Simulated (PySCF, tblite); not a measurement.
# C₃H₈Si: metal-cation adducts

What do calculations give for the metal-cation adducts of C₃H₈Si (`C=CC[SiH3]`)?

Programs: tblite 0.8.0 and PySCF 2.14.0, with routines of our own; each step states its level. All values are computed. Atoms count from 0.

## Step 1: The starting structure

12 atoms, charge 0, multiplicity 1; geometry from: start built from the parent or by distance geometry.

## Step 2: Relaxing the molecule with GFN2-xTB

What the job is given:

```
{"job": {"kind": "relax", "xc": "GFN2-xTB", "basis": "xTB"}, "charge": 0, "multiplicity": 1}
C      1.710800    -1.253100     0.380800
C      0.987600    -0.106200     0.529400
C      0.080300     0.450300    -0.476400
Si    -1.727600     0.625500     0.036000
H      2.361800    -1.609300     1.173000
H      1.605500    -1.842400    -0.528300
H      1.128300     0.452200     1.466500
H      0.107700    -0.132300    -1.392300
H      0.438900     1.448300    -0.750900
H     -2.316900    -0.726400     0.360700
H     -2.534300     1.234800    -1.032400
H     -1.839700     1.457100     1.269900
```

Started as:

```bash
$ OMP_NUM_THREADS=1 python redox_run.py task.json out
```

One launch serves the whole session: the jobs run in the order shown.

The log of the run:

```text
step      E/eV     max force
  0    -331.56232    2.719
  1    -331.63141    1.897
  2    -331.66877    0.300
  3    -331.67462    0.221
  4    -331.67757    0.132
  5    -331.67959    0.129
  6    -331.68127    0.091
  7    -331.68222    0.084
  8    -331.68324    0.078
  9    -331.68411    0.081
 10    -331.68475    0.058
 11    -331.68525    0.053
 12    -331.68581    0.069
 13    -331.68641    0.083
 14    -331.68692    0.068
 15    -331.68730    0.047
 16    -331.68768    0.066
 17    -331.68815    0.069
 18    -331.68863    0.059
 19    -331.68901    0.047
 20    -331.68934    0.062
 21    -331.68974    0.063
 22    -331.69022    0.068
 23    -331.69065    0.055
 24    -331.69096    0.040
 25    -331.69121    0.054
 26    -331.69149    0.058
 27    -331.69179    0.050
 28    -331.69202    0.034
 29    -331.69215    0.029
 30    -331.69225    0.030
 31    -331.69237    0.039
 32    -331.69251    0.030
 33    -331.69263    0.028
 34    -331.69272    0.025
 35    -331.69282    0.040
 36    -331.69295    0.046
 37    -331.69312    0.036
 38    -331.69328    0.033
 39    -331.69342    0.028
 40    -331.69353    0.036
 41    -331.69368    0.041
 42    -331.69388    0.048
 43    -331.69414    0.053
 44    -331.69439    0.050
 45    -331.69462    0.053
 46    -331.69486    0.048
 47    -331.69518    0.060
 48    -331.69557    0.057
 49    -331.69587    0.052
 50    -331.69606    0.035
 51    -331.69621    0.040
 52    -331.69632    0.036
 53    -331.69638    0.020
 54    -331.69641    0.014
 55    -331.69642    0.013
 56    -331.69644    0.013
 57    -331.69646    0.013
 58    -331.69648    0.013
 59    -331.69649    0.006
```

Relaxation path: (not every step is listed)

```
step  energy from step 0 (eV)  largest force (eV/Å)
   0                   0.0000                2.7186
   1                  -0.0691                1.8968
   2                  -0.1064                0.2997
   3                  -0.1123                0.2206
   4                  -0.1153                0.1319
   5                  -0.1173                0.1292
   6                  -0.1189                0.0913
   7                  -0.1199                0.0844
   8                  -0.1209                0.0777
  12                  -0.1235                0.0685
  16                  -0.1254                0.0663
  20                  -0.1270                0.0622
  24                  -0.1286                0.0404
  28                  -0.1297                0.0343
  32                  -0.1302                0.0299
  36                  -0.1306                0.0463
  40                  -0.1312                0.0357
  44                  -0.1321                0.0496
  48                  -0.1332                0.0569
  52                  -0.1340                0.0364
  54                  -0.1341                0.0139
  55                  -0.1341                0.0132
  56                  -0.1341                0.0128
  57                  -0.1341                0.0130
  58                  -0.1342                0.0128
  59                  -0.1342                0.0057
```

Close pairs (by a distance rule), those that changed most:

| bond | before (Å) | after (Å) | change (Å) |
| --- | --- | --- | --- |
| Si3–H9 | 1.510 | 1.463 | -0.047 |
| C0–C1 | 1.364 | 1.321 | -0.043 |
| Si3–H11 | 1.492 | 1.464 | -0.028 |
| C2–Si3 | 1.887 | 1.911 | +0.023 |
| C1–C2 | 1.464 | 1.486 | +0.022 |
| C1–H6 | 1.100 | 1.083 | -0.017 |
| C0–H5 | 1.088 | 1.078 | -0.010 |
| C0–H4 | 1.085 | 1.077 | -0.009 |

The final coordinates are the input of the step that follows.

## Step 3: Harmonic vibrations with GFN2-xTB

What the job is given:

```
{"job": {"kind": "ir", "xc": "GFN2-xTB", "basis": "xTB"}, "charge": 0, "multiplicity": 1}
C      1.564055    -1.257131     0.419614
C      1.020922    -0.055268     0.495171
C      0.122438     0.536786    -0.530145
Si    -1.691495     0.550203     0.069539
H      2.193432    -1.651026     1.199289
H      1.402967    -1.897378    -0.432671
H      1.200093     0.563277     1.365668
H      0.194789    -0.027980    -1.460510
H      0.433007     1.561833    -0.740778
H     -2.118508    -0.821018     0.346896
H     -2.522756     1.139061    -0.982453
H     -1.796548     1.357270     1.286585
```

The log of the run:

```text
mode    cm-1     km/mol
  1      79.7      0.01
  2     111.7      0.07
  3     227.4      0.08
  4     407.0      3.12
  5     506.5     35.28
  6     531.4     45.07
  7     599.7     17.26
  8     755.4     19.33
  9     773.6     77.98
 10     788.7    181.28
 11     791.6    435.37
 12     804.8    163.31
 13     880.3     11.45
 14     957.2     13.96
 15    1020.9      9.22
 16    1056.6     20.36
 17    1182.3     44.36
 18    1210.7      9.81
 19    1300.8      7.30
 20    1414.9      8.95
 21    1466.4      1.38
 22    1710.9     32.95
 23    2258.5    407.12
 24    2262.7    266.86
 25    2275.6    246.51
 26    2966.2     42.13
 27    2984.7     28.63
 28    3048.1     49.52
 29    3095.9     26.70
 30    3122.4     60.97
ZPE 242.797  H(298)-E 261.990  G(298)-E 166.236 kJ/mol  S 321.16 J/(mol K)
```

The strongest bands and the atoms that carry them (share of the mass-weighted mode):

```csv
cm⁻¹,km/mol,atoms
774,78.0,"H10 42 %, H9 27 %, H11 11 %"
789,181.3,"H11 47 %, H9 43 %"
792,435.4,"H10 33 %, H11 27 %, H9 16 %, Si3 16 %"
805,163.3,"H8 22 %, C2 22 %, H7 19 %, H10 14 %"
2258,407.1,"H10 83 %, H11 13 %"
2263,266.9,"H11 82 %, H10 13 %"
2276,246.5,H9 95 %
3122,61.0,"H4 67 %, H5 22 %"
```

## Step 4: Geometry optimisation at PBE0-D3(BJ)/def2-SVP

Settings changed since step 3:

```diff
@@ -1,2 +1,2 @@
-{"job": {"kind": "ir", "xc": "GFN2-xTB", "basis": "xTB"}, "charge": 0, "multiplicity": 1}
+{"job": {"xc": "PBE0", "basis": "def2-SVP", "d3": "d3bj", "grid": 1, "kind": "geom"}, "charge": 0, "multiplicity": 1}
 C      1.564055    -1.257131     0.419614
```

The log of the run:

```text
step   0  E = -408.14919857  max force = 0.017549
step   1  E = -408.15166900  max force = 0.002523
step   2  E = -408.15172162  max force = 0.000341
step   3  E = -408.15173678  max force = 0.000406
step   4  E = -408.15174916  max force = 0.000167
optimisation converged
```

Run time: 15 s. Hardware: 1 thread of Arm Neoverse V1, shared host.

Step by step:

```csv
step,energy from step 0 (eV),largest force component (eV/Å)
0,0.0000,0.9024
1,-0.0672,0.1297
2,-0.0687,0.0175
3,-0.0691,0.0209
4,-0.0694,0.0086
```

Distances of close pairs at the start and the end, largest changes first:

```csv
bond,before (Å),after (Å),change (Å)
Si3–H10,1.464,1.496,+0.032
Si3–H11,1.464,1.495,+0.031
Si3–H9,1.463,1.494,+0.031
C0–H5,1.078,1.095,+0.017
C0–H4,1.077,1.093,+0.016
C2–Si3,1.911,1.895,-0.015
C1–H6,1.083,1.098,+0.015
C0–C1,1.321,1.335,+0.014
```

The next job starts from the end point, and lists it.

```
                         at the end point                 value
  point group (found at 0.08 Å tolerance)                    C1
rotational constants (GHz, main isotopes)  15.577, 2.753, 2.636
                        dipole moment (D)                  0.52
```

## Step 5: Single point (C3H8Si): wB97X-D3(BJ)/def2-TZVP

Geometry: PBE0-D3(BJ)/def2-SVP.

What the job is given:

```
{"job": {"kind": "sp", "xc": "wB97X", "basis": "def2-TZVP", "d3": "d3bj", "grid": 2}, "charge": 0, "multiplicity": 1}
C      1.601982    -1.248975     0.444164
C      1.038102    -0.039416     0.487194
C      0.114073     0.526808    -0.540062
Si    -1.686226     0.541007     0.052494
H      2.245186    -1.604988     1.252353
H      1.441856    -1.926037    -0.401275
H      1.230072     0.596152     1.361430
H      0.156404    -0.052326    -1.477327
H      0.384960     1.568139    -0.786195
H     -2.164981    -0.856317     0.274579
H     -2.559780     1.199758    -0.967798
H     -1.798628     1.298137     1.337108
```

The log of the run:

```text
coarse grid: 9848 points
cycle   1  E = -408.7343090208  dE =  1.530e-01  |g| = 2.427e-01  |ddm| = 2.352e+00
cycle   2  E = -408.7498158846  dE = -1.551e-02  |g| = 1.232e-01  |ddm| = 2.862e-01
cycle   3  E = -408.7532368611  dE = -3.421e-03  |g| = 3.540e-02  |ddm| = 1.093e-01
cycle   4  E = -408.7536053070  dE = -3.684e-04  |g| = 1.308e-02  |ddm| = 4.372e-02
cycle   5  E = -408.7536451904  dE = -3.988e-05  |g| = 2.654e-03  |ddm| = 1.065e-02
cycle   6  E = -408.7536482497  dE = -3.059e-06  |g| = 8.682e-04  |ddm| = 4.797e-03
final grid: 88528 points
cycle   7  E = -408.7441841865  dE = -2.635e-05  |g| = 2.382e-03  |ddm| = 2.377e-02
cycle   8  E = -408.7441849889  dE = -8.024e-07  |g| = 1.530e-03  |ddm| = 3.282e-03
cycle   9  E = -408.7441855394  dE = -5.505e-07  |g| = 2.684e-04  |ddm| = 1.051e-03
cycle  10  E = -408.7441855579  dE = -1.854e-08  |g| = 1.351e-04  |ddm| = 3.334e-04
cycle  11  E = -408.7441855626  dE = -4.712e-09  |g| = 2.612e-05  |ddm| = 1.221e-04
converged SCF energy = -408.7441855626
```

It took 6.2 s on 1 thread of Arm Neoverse V1, shared host; peak memory 0.81 GiB.

## Step 6: Optimising the geometry with GFN2-xTB

This step treats C₃H₈CsSi+, `C=CC[SiH3].[Cs+]`.

What the job is given:

```
{"job": {"kind": "relax", "xc": "GFN2-xTB", "basis": "xTB"}, "charge": 1, "multiplicity": 1}
C      1.618200    -1.255100     0.438900
C      1.027400    -0.030800     0.464200
C      0.131500     0.519200    -0.536900
Si    -1.688700     0.555600     0.031900
H      2.242000    -1.608800     1.263700
H      1.430900    -1.927800    -0.410100
H      1.230500     0.602000     1.350400
H      0.167900    -0.043300    -1.472300
H      0.394000     1.561300    -0.787400
H     -2.174300    -0.859000     0.279900
H     -2.566700     1.195800    -0.974700
H     -1.807100     1.291400     1.337000
Cs     4.816900    -1.360600    -0.350600
```

The log of the run:

```text
step      E/eV     max force
  0    -327.31222    1.760
  1    -327.39292    0.852
  2    -327.42816    0.573
  3    -327.44099    0.279
  4    -327.45019    0.289
  5    -327.46146    0.239
  6    -327.46600    0.201
  7    -327.47028    0.186
  8    -327.47417    0.227
  9    -327.47842    0.239
 10    -327.48296    0.218
 11    -327.48844    0.250
 12    -327.49386    0.222
 13    -327.49785    0.145
 14    -327.50044    0.135
 15    -327.50269    0.163
 16    -327.50550    0.192
 17    -327.50922    0.166
 18    -327.51354    0.206
 19    -327.51779    0.189
 20    -327.52155    0.157
 21    -327.52497    0.168
 22    -327.52838    0.176
 23    -327.53156    0.139
 24    -327.53401    0.111
 25    -327.53575    0.092
 26    -327.53721    0.113
 27    -327.53874    0.110
 28    -327.54062    0.135
 29    -327.54275    0.141
 30    -327.54476    0.130
 31    -327.54648    0.134
 32    -327.54807    0.118
 33    -327.54973    0.145
 34    -327.55121    0.113
 35    -327.55210    0.074
 36    -327.55267    0.059
 37    -327.55332    0.078
 38    -327.55418    0.096
 39    -327.55505    0.075
 40    -327.55580    0.080
 41    -327.55657    0.081
 42    -327.55763    0.115
 43    -327.55891    0.125
 44    -327.55983    0.074
 45    -327.56016    0.035
 46    -327.56027    0.030
 47    -327.56037    0.025
 48    -327.56051    0.030
 49    -327.56064    0.040
 50    -327.56074    0.037
 51    -327.56086    0.031
 52    -327.56104    0.048
 53    -327.56130    0.049
 54    -327.56157    0.047
 55    -327.56181    0.050
 56    -327.56209    0.066
 57    -327.56253    0.069
 58    -327.56307    0.066
 59    -327.56349    0.046
 60    -327.56373    0.045
 61    -327.56392    0.043
 62    -327.56421    0.045
 63    -327.56457    0.047
 64    -327.56484    0.033
 65    -327.56495    0.028
 66    -327.56501    0.027
 67    -327.56511    0.028
 68    -327.56527    0.041
 69    -327.56543    0.036
 70    -327.56551    0.018
 71    -327.56554    0.011
 72    -327.56555    0.010
 73    -327.56556    0.008
```

Along the way: (not every step is listed)

```
step  energy from step 0 (eV)  largest force (eV/Å)
   0                   0.0000                1.7603
   1                  -0.0807                0.8519
   2                  -0.1159                0.5726
   3                  -0.1288                0.2789
   4                  -0.1380                0.2888
   5                  -0.1492                0.2386
   6                  -0.1538                0.2011
   7                  -0.1581                0.1863
   8                  -0.1619                0.2267
  14                  -0.1882                0.1351
  20                  -0.2093                0.1574
  26                  -0.2250                0.1130
  32                  -0.2358                0.1184
  38                  -0.2420                0.0961
  44                  -0.2476                0.0738
  50                  -0.2485                0.0374
  56                  -0.2499                0.0656
  62                  -0.2520                0.0451
  68                  -0.2530                0.0406
  69                  -0.2532                0.0361
  70                  -0.2533                0.0185
  71                  -0.2533                0.0114
  72                  -0.2533                0.0105
  73                  -0.2533                0.0081
```

Close pairs (by a distance rule), those that changed most:

| bond | before (Å) | after (Å) | change (Å) |
| --- | --- | --- | --- |
| H4–Cs12 | 3.049 | 3.576 | +0.527 |
| C1–Cs12 | 4.098 | 3.663 | -0.435 |
| H5–Cs12 | 3.434 | 3.663 | +0.230 |
| Si3–H9 | 1.516 | 1.462 | -0.054 |
| C0–Cs12 | 3.296 | 3.350 | +0.054 |
| Si3–H11 | 1.503 | 1.461 | -0.042 |
| C2–Si3 | 1.907 | 1.948 | +0.040 |
| Si3–H10 | 1.481 | 1.459 | -0.022 |

The next job starts from the end point, and lists it.

## Step 7: Infrared spectrum with GFN2-xTB

What the job is given:

```
{"job": {"kind": "ir", "xc": "GFN2-xTB", "basis": "xTB"}, "charge": 1, "multiplicity": 1}
C      1.448369    -1.369159     0.552353
C      1.087773    -0.075995     0.500308
C      0.259070     0.517446    -0.553795
Si    -1.598975     0.525180     0.030162
H      1.857920    -1.798718     1.456392
H      1.101331    -2.055657    -0.212073
H      1.279014     0.557220     1.364781
H      0.321631    -0.052982    -1.482483
H      0.537954     1.550925    -0.749736
H     -1.947957    -0.876894     0.251348
H     -2.348553     1.143182    -1.058000
H     -1.650967     1.302489     1.265985
Cs     4.475711    -0.727025    -0.731190
```

The log of the run:

```text
mode    cm-1     km/mol
  1      33.1      0.23
  2      47.2      0.16
  3      69.8      0.49
  4     118.5      0.03
  5     143.6      0.04
  6     265.1      0.33
  7     419.5      4.10
  8     518.9     36.04
  9     531.6     38.00
 10     587.6     80.23
 11     724.2     40.00
 12     744.5    119.07
 13     760.0    168.27
 14     771.4    519.46
 15     804.6     94.49
 16     845.6    121.94
 17     945.7     36.92
 18     989.5     21.91
 19    1056.2     22.40
 20    1147.6    266.80
 21    1194.3      8.44
 22    1268.0      3.06
 23    1372.2     50.40
 24    1452.0      8.45
 25    1613.7    322.74
 26    2291.2    147.05
 27    2299.0    268.74
 28    2318.3    277.48
 29    2961.2      7.08
 30    2972.0     33.74
 31    2998.6     20.54
 32    3013.8     24.99
 33    3052.7     33.67
ZPE 241.232  H(298)-E 266.633  G(298)-E 148.818 kJ/mol  S 395.15 J/(mol K)
```

Which atoms move in the most intense modes:

| cm⁻¹ | km/mol | atoms |
| --- | --- | --- |
| 760 | 168.3 | H11 51 %, H9 36 % |
| 771 | 519.5 | H11 34 %, H9 32 %, H10 26 % |
| 846 | 121.9 | H4 50 %, H5 22 %, C0 20 % |
| 1148 | 266.8 | H8 44 %, C2 26 %, H7 18 % |
| 1614 | 322.7 | C1 49 %, C0 38 % |
| 2291 | 147.1 | H9 90 % |
| 2299 | 268.7 | H11 90 % |
| 2318 | 277.5 | H10 93 % |

(Continued in part 2 of 3.)
